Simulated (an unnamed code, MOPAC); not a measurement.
System: C2H3S (charge 0, doublet). SMILES: S1[CH]C1

Atoms: C1, S2, C3, H4, H5, H6. Bonds: C1-S2, C1-C3, C1-H4, S2-C3, C3-H5, C3-H6.

Bond lengths (Å) and angles (degrees) optimised at PM7 with MOPAC; MNDO with MOPAC; B3LYP/LANL2DZ with the unnamed code; B3LYP/6-31G* with the unnamed code, each started from the B3LYP-D3(BJ)/def2-TZVP structure (unnamed code) of the last column. A row stands for all coordinates that are equal there; 9 of 16 kinds are shown. 6-31G* holds six Cartesian d functions. No wavenumbers were computed at MNDO, B3LYP/LANL2DZ, so these may be saddle points.

```csv
coordinate,PM7,MNDO,B3LYP/LANL2DZ,B3LYP/6-31G*,B3LYP-D3(BJ)/def2-TZVP
C1-S2,1.692,1.656,1.839,1.749,1.725
C1-C3,1.449,1.468,1.468,1.454,1.452
C1-H4,1.046,1.059,1.084,1.085,1.080
S2-C3,1.885,1.772,1.982,1.876,1.859
C3-H5,1.091,1.097,1.090,1.091,1.087
C3-H6,1.091,1.097,1.087,1.089,1.084
S2-C1-C3,73.3,68.8,72.7,71.0,71.0
C1-S2-C3,47.4,50.6,45.0,47.2,47.6
C1-C3-S2,59.3,60.6,62.3,61.8,61.4
```

Mean signed difference of all 6 bond lengths from B3LYP-D3(BJ)/def2-TZVP: PM7 -0.006 Å, MNDO -0.023 Å, B3LYP/LANL2DZ 0.044 Å, B3LYP/6-31G* 0.010 Å.
